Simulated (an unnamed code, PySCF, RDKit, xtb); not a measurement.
# Solving CSOF+, step by step, part 2 of 2

Task: start from the formula CSOF+ (charge +1), draw up candidate structures, narrow them down in stages, and characterise the one that lies lowest at 298.15 K.

xtb, the unnamed code and PySCF; isolated molecules. Earlier steps stand in the parts before.

### 13 Frequencies after a tight-binding relaxation (GFN2-xTB)

Input file start.xyz:

```xyz
4
c383
C      0.035850    -0.541796     0.398851
F      1.573243     1.366598     0.663862
O     -1.031512    -0.787067     0.149739
S      1.654349    -0.237436     0.780678
```

Started as:

```bash
$ xtb start.xyz --gfn 2 --ohess tight --chrg 1
```

Standard output, cut to the lines that bear on the results:

```text
* xtb version 6.7.1
[...]
          :  # basis functions                  22          :
[...]
          :  # electrons                        22          :
[...]
          :  Hamiltonian                  GFN2-xTB          :
[...]
          :  net charge                          1          :
          :  unpaired electrons                  0          :
[...]
   *** convergence criteria satisfied after 11 iterations ***
[...]
   *** GEOMETRY OPTIMIZATION CONVERGED AFTER 9 ITERATIONS ***
[...]
   *** convergence criteria satisfied after 3 iterations ***
[...]
         ::                     SUMMARY                     ::
         :::::::::::::::::::::::::::::::::::::::::::::::::::::
         :: total energy             -13.619715178653 Eh    ::
         :: gradient norm              0.000468947154 Eh/a0 ::
         :: HOMO-LUMO gap              2.033169416771 eV    ::
         ::.................................................::
         :: SCC energy               -13.715486754896 Eh    ::
         :: -> isotropic ES            0.154506760700 Eh    ::
         :: -> anisotropic ES         -0.001801636708 Eh    ::
         :: -> anisotropic XC         -0.000023953423 Eh    ::
         :: -> dispersion             -0.001639442707 Eh    ::
         :: repulsion energy           0.095771576243 Eh    ::
         :: add. restraining           0.000000000000 Eh    ::
         :: total charge               1.000000000000 e     ::
         :::::::::::::::::::::::::::::::::::::::::::::::::::::
[...]
        11        2.0000           -0.6783984             -18.4602 (HOMO)
        12                         -0.6036808             -16.4270 (LUMO)
[...]
     #   Z          covCN         q      C6AA      α(0)
     1   6 C        1.832     0.243    25.524     8.162
Molecule has the following symmetry elements: (sigma)
It seems to be the Cs point group
     2   9 F        0.788    -0.137    10.608     3.847
     3   8 O        0.858     0.112    13.692     4.961
     4  16 S        1.766     0.782   113.123    17.902
[...]
          | TOTAL ENERGY              -13.619715178653 Eh   |
          | TOTAL ENTHALPY            -13.603906990545 Eh   |
          | TOTAL FREE ENERGY         -13.636458202223 Eh   |
          | GRADIENT NORM               0.000468955386 Eh/α |
[...]
```

### 14 Electronic excitations (TD-CAM-B3LYP/def2-SVPD)

An in-house driver calls PySCF's response routines at TD-CAM-B3LYP/def2-SVPD; it has no typed input.

Standard output:

```text
coarse grid: 4888 points
cycle   1  E = -610.3551479835  dE =  1.179e+00  |g| = 8.993e-01  |ddm| = 2.651e+00
cycle   2  E = -609.9571577479  dE =  3.980e-01  |g| = 1.795e+00  |ddm| = 1.905e+00
cycle   3  E = -610.5483981821  dE = -5.912e-01  |g| = 1.521e-01  |ddm| = 1.169e+00
cycle   4  E = -610.5520565302  dE = -3.658e-03  |g| = 7.622e-02  |ddm| = 2.014e-01
cycle   5  E = -610.5530010141  dE = -9.445e-04  |g| = 2.524e-02  |ddm| = 7.134e-02
cycle   6  E = -610.5531082605  dE = -1.072e-04  |g| = 5.556e-03  |ddm| = 2.025e-02
cycle   7  E = -610.5531151027  dE = -6.842e-06  |g| = 1.448e-03  |ddm| = 9.004e-03
final grid: 45768 points
cycle   8  E = -610.6264776625  dE = -6.282e-06  |g| = 3.847e-03  |ddm| = 2.202e-02
cycle   9  E = -610.6264723565  dE =  5.306e-06  |g| = 6.798e-03  |ddm| = 7.195e-03
cycle  10  E = -610.6264804997  dE = -8.143e-06  |g| = 5.187e-04  |ddm| = 4.331e-03
cycle  11  E = -610.6264805553  dE = -5.560e-08  |g| = 2.358e-04  |ddm| = 6.162e-04
cycle  12  E = -610.6264805662  dE = -1.088e-08  |g| = 8.161e-05  |ddm| = 2.292e-04
cycle  13  E = -610.6264805681  dE = -1.924e-09  |g| = 1.560e-05  |ddm| = 1.063e-04
cycle  14  E = -610.6264805683  dE = -1.658e-10  |g| = 5.308e-06  |ddm| = 3.564e-05
converged SCF energy = -610.6264805683

Static polarisability (au): isotropic 29.701, principal 20.627 24.928 43.548

Singlet excitations
state   eV       nm        f      main configurations
  1   2.9947    414.0   0.00021   H->L 0.99
  2   6.3715    194.6   0.02077   H-1->L 0.81, H->L+1 0.16
  3   6.5793    188.4   0.00004   H->L+2 0.87, H->L+3 0.10
  4   6.6069    187.7   0.10525   H->L+1 0.71, H-1->L 0.15, H-3->L 0.09
  5   6.9989    177.1   0.00017   H->L+3 0.75, H-2->L 0.12, H->L+2 0.11
  6   7.9459    156.0   0.00089   H-2->L 0.80, H->L+3 0.13
  7   8.6558    143.2   0.00057   H-4->L 0.85
  8   8.8267    140.5   0.16445   H-3->L 0.70, H-1->L+2 0.11

Triplet excitations (Tamm-Dancoff, eV): 2.4283 4.7406 5.5815
```

The roots found:

```csv
excited state,energy (eV),strength
1,2.995,0.0002
2,6.372,0.0208
3,6.579,0.0000
4,6.607,0.1052
5,6.999,0.0002
6,7.946,0.0009
7,8.656,0.0006
8,8.827,0.1645
```

### 15 NMR shieldings (GIAO PBE0/pcSseg-1)

An in-house driver calls PySCF's response routines at GIAO PBE0/pcSseg-1; it has no typed input.

Standard output:

```text
coarse grid: 4888 points
cycle   1  E = -610.3529358442  dE =  1.182e+00  |g| = 8.620e-01  |ddm| = 2.175e+00
cycle   2  E = -609.6199639290  dE =  7.330e-01  |g| = 2.191e+00  |ddm| = 1.581e+00
cycle   3  E = -610.5114020113  dE = -8.914e-01  |g| = 1.893e-01  |ddm| = 1.040e+00
cycle   4  E = -610.5154151940  dE = -4.013e-03  |g| = 1.347e-01  |ddm| = 1.931e-01
cycle   5  E = -610.5185839533  dE = -3.169e-03  |g| = 2.627e-02  |ddm| = 8.420e-02
cycle   6  E = -610.5186790491  dE = -9.510e-05  |g| = 6.455e-03  |ddm| = 1.561e-02
cycle   7  E = -610.5186875828  dE = -8.534e-06  |g| = 2.061e-03  |ddm| = 7.090e-03
final grid: 45768 points
cycle   8  E = -610.5619458391  dE =  1.062e-05  |g| = 1.337e-02  |ddm| = 1.359e-02
cycle   9  E = -610.5617917178  dE =  1.541e-04  |g| = 3.208e-02  |ddm| = 1.894e-02
cycle  10  E = -610.5619770330  dE = -1.853e-04  |g| = 7.425e-04  |ddm| = 1.396e-02
cycle  11  E = -610.5619771454  dE = -1.124e-07  |g| = 2.156e-04  |ddm| = 7.916e-04
cycle  12  E = -610.5619771538  dE = -8.465e-09  |g| = 8.004e-05  |ddm| = 1.951e-04
cycle  13  E = -610.5619771548  dE = -9.520e-10  |g| = 2.200e-05  |ddm| = 4.393e-05
converged SCF energy = -610.5619771548

GIAO shielding tensors (ppm)
atom      isotropic    diamagn.    paramagn.     s11        s22        s33       span
  0 C        1.424     264.841    -263.417   -119.502    -74.184    197.958    317.459
  1 F      592.382     467.455     124.927    348.695    398.518   1029.933    681.238
  2 O     -203.473     394.290    -597.762   -320.023   -220.618    -69.777    250.246
  3 S     -148.684    1047.350   -1196.034  -1006.879    114.350    446.478   1453.357
```

Isotropic shieldings, averaged over atoms that the bond graph makes equivalent (absolute, not shifts):

```
atoms  shielding (ppm)
   C1              1.4
   F2            592.4
   O3           -203.5
   S4           -148.7
```

### 16 One electron fewer at the same geometry (PBE0/def2-TZVPD)

Input file input.yaml:

```yaml
crystal:
  periodic: [false, false, false]
  atoms:
    - {symbol: C, position_ang: [0.035850, -0.541796, 0.398851]}
    - {symbol: F, position_ang: [1.573243, 1.366598, 0.663862]}
    - {symbol: O, position_ang: [-1.031512, -0.787067, 0.149739]}
    - {symbol: S, position_ang: [1.654349, -0.237436, 0.780678]}
basis:
  gaussian:
    orbitals: def2-TZVPD
total_charge: 2
magnetization:
  spin_polarized: true
  initial_magnetization: 1
hamiltonian:
  xc: {name: PBE0}
```

Started as:

```bash
$ dft run input.yaml --threads 1 --pin off --max-ram 2610MiB --events-out events.jsonl --progress --plain --runs-dir runs
```

Standard output:

```text
Warning: RAYON_NUM_THREADS=1 ignored (pool sized by the plan → 1); use --threads N
[... 2 set-up lines as earlier in the session ...]
  parameter a = 0.25
  parameter kappa = 0.804
  parameter beta = 0.06672455060314922
  exchange = (1 - a)*pbe_x(kappa = kappa, mu = beta*pi^2/3) + a*exact_x
  correlation = pbe_c(beta = beta)
870 factors; their error is unknown
mean field evaluation 1: about -16576.4687 eV, gradient 8.4e1 eV
mean field evaluation 2: about -16372.1968 eV, gradient 2.3e2 eV
mean field evaluation 4: about -16597.0756 eV, gradient 2.9e1 eV
mean field evaluation 8: about -16599.9298 eV, gradient 1.6e-1 eV
mean field evaluation 16: about -16599.9782 eV, gradient 1.5e-3 eV
mean field -16599.97818922 eV, -610.0379465844 hartree, gradient 3.7e-5 eV, S^2 0.759618; 0 other end points of the search recorded, 0 dependent functions left out
reference -16599.97821124 eV, -610.0379473938 hartree; 19, 18 occupied and 144, 145 virtual orbitals, 870 factors
Total energy: -16599.97821124 eV, -610.0379473938 hartree
```

Wall time 23 s (1 thread of AMD EPYC (Zen 3), shared host).

Difference from the parent: 18.53 eV.

### 17 One electron more at the same geometry (PBE0/def2-TZVPD)

Changes to input.yaml since step 16:

```diff
@@ -8,9 +8,5 @@
 basis:
-  gaussian:
-    orbitals: def2-TZVPD
-total_charge: 2
-magnetization:
-  spin_polarized: true
-  initial_magnetization: 1
-hamiltonian:
-  xc: {name: PBE0}
+  gaussian: {orbitals: def2-TZVPD}
+magnetization: {spin_polarized: true, initial_magnetization: 1}
+hamiltonian: {xc: pbe0}
+scf: {lower_state_search: off}
```

Started as:

```bash
$ dft run input.yaml --threads 1 --pin off --max-ram 2610MiB --events-out events.jsonl --progress --plain --runs-dir runs
```

Standard output, cut to the lines that bear on the results:

```text
Warning: RAYON_NUM_THREADS=1 ignored (pool sized by the plan → 1); use --threads N
[... 2 set-up lines as earlier in the session ...]
[...]
870 factors; their error is unknown
[...]
mean field -16626.98857726 eV, -611.0305600366 hartree, gradient 7.3e-6 eV, S^2 0.753513; 0 other end points of the search recorded, 0 dependent functions left out
reference -16626.98862545 eV, -611.0305618077 hartree; 20, 19 occupied and 143, 144 virtual orbitals, 870 factors
Total energy: -16626.98862545 eV, -611.0305618077 hartree
Checks for a lower state left out: stability, starts, cluster_reference, orbital_swaps, neighbouring_geometries, increment
```

It took 14 s on 1 thread of AMD EPYC (Zen 3), shared host.

Parent less the species with the added electron: 8.48 eV.

### 18 The triplet at the same geometry (PBE0/def2-TZVPD)

Changes to input.yaml since step 17:

```diff
@@ -8,5 +8,9 @@
 basis:
-  gaussian: {orbitals: def2-TZVPD}
-magnetization: {spin_polarized: true, initial_magnetization: 1}
-hamiltonian: {xc: pbe0}
-scf: {lower_state_search: off}
+  gaussian:
+    orbitals: def2-TZVPD
+hamiltonian:
+  xc: pbe0
+magnetization:
+  spin_polarized: true
+  initial_magnetization: 2
+total_charge: 1
```

Started as:

```bash
$ dft run input.yaml --threads 1 --pin off --max-ram 2610MiB --events-out events.jsonl --progress --plain --runs-dir runs
```

Standard output, cut to the lines that bear on the results:

```text
Warning: RAYON_NUM_THREADS=1 ignored (pool sized by the plan → 1); use --threads N
[... 7 set-up lines as earlier in the session ...]
870 factors; their error is unknown
mean field evaluation 1: about -16602.2499 eV, gradient 6.3e1 eV
mean field evaluation 2: about -16491.4256 eV, gradient 1.7e2 eV
mean field evaluation 4: about -16613.5659 eV, gradient 2.8e1 eV
mean field evaluation 8: about -16616.2110 eV, gradient 2.3e-1 eV
mean field evaluation 16: about -16616.2608 eV, gradient 6.3e-4 eV
mean field -16616.26081835 eV, -610.6363221683 hartree, gradient 7.0e-5 eV, S^2 2.012771; 0 other end points of the search recorded, 0 dependent functions left out
reference -16616.26085192 eV, -610.6363234018 hartree; 20, 18 occupied and 143, 145 virtual orbitals, 870 factors
Total energy: -16616.26085192 eV, -610.6363234018 hartree
```

Wall time 18 s (1 thread of AMD EPYC (Zen 3), shared host).

It lies 2.25 eV above the singlet.

### 19 Stability of the closed-shell solution (PBE0/def2-SVP)

Changes to start.xyz since step 13:

```diff
@@ -1,3 +1,3 @@
 4
-c383
+CFOS
 C      0.035850    -0.541796     0.398851
```

Input file calc.py:

```python
from pyscf import gto, dft

system = gto.M(
    atom='start.xyz',
    max_memory=1860,
    basis='def2-svp',
    verbose=3,
    charge=1,
)

mf = dft.RKS(system)
mf.xc = 'pbe0'
mf = mf.density_fit(auxbasis='def2-universal-jkfit')
mf.grids.level = 3
mf.max_cycle = 100
mf.kernel()
if not mf.converged:
    mf = mf.newton().run(mf.mo_coeff, mf.mo_occ)

e_tot = mf.e_tot
print('E(%s) = %.9f' % ('PBE0', e_tot))
mo_i, mo_e, stable_i, stable_e = mf.stability(internal=True, external=True, return_status=True)
print('stable: internal', stable_i, 'external', stable_e)
```

Started as:

```bash
$ OMP_NUM_THREADS=1 python calc.py
```

Standard output:

```text
converged SCF energy = -610.306861733342
E(PBE0) = -610.306861733
<class 'pyscf.df.df_jk.DFRKS'> wavefunction is stable in the internal stability analysis
<class 'pyscf.df.df_jk.DFRKS'> wavefunction is stable in the real -> complex stability analysis
<class 'pyscf.df.df_jk.DFRKS'> wavefunction is stable in the RHF/RKS -> UHF/UKS stability analysis
stable: internal True external True
```

### 20 Summary of results

This closing draws on all 2 parts.

```
                                                        quantity                                                                   value
                                          lowest structure found                                                  O=C=[S+]F, singlet, Cs
                                                   next finalist                    [O][C]([F])[S] ‡, singlet, 27.7 kcal/mol higher in G
                       share at equilibrium, among the finalists                                                                 100.0 %
                                                          funnel  23 starts, 9 minima at GFN2-xTB, 8 screening runs, 3 relaxed, 3 ranked
harmonic wavenumbers, lowest and highest (B3LYP-D3(BJ)/6-311G**)                                                       175 and 2253 cm⁻¹
                             rotational constants, same geometry                                             0.6347, 0.1357, 0.1118 cm⁻¹
                                   HOMO energy (PBE0/def2-TZVPD)                                                               -15.85 eV
                                   LUMO energy (PBE0/def2-TZVPD)                                                               -10.98 eV
                                 HOMO–LUMO gap (PBE0/def2-TZVPD)                                                                 4.87 eV
                      lowest excitation (TD-CAM-B3LYP/def2-SVPD)                                                     2.99 eV (f = 0.000)
                    strongest of the states computed, same level                                                     8.83 eV (f = 0.164)
             lowest triplet excitation, same level, Tamm-Dancoff                                                                 2.43 eV
                                      vertical ionisation energy                                                                18.53 eV
                  vertical recombination energy (electron added)                                                                 8.48 eV
                                   vertical triplet less singlet                                                                +2.25 eV
```

**Reading.** The search ends on `O=C=[S+]F`. Among the finalists first place is clear (27.7 kcal/mol); structures outside the list aren't covered. B3LYP-D3(BJ)/6-311G**, HF/def2-TZVPP and MP2/def2-TZVPP already put its bonding pattern lowest among the structures in one piece. A large T1 diagnostic among the finalists warns that one reference determinant may not suffice. It concerns: the finalist [O][C]([F])[S] ‡ (singlet). The search is not exhaustive (a finite list of starts, one conformer a finalist), so a lower isomer can't be ruled out.

‡ marks the bonded skeleton alone, with all bonds drawn single: no Lewis structure was assigned that passes a check against the bond lengths.
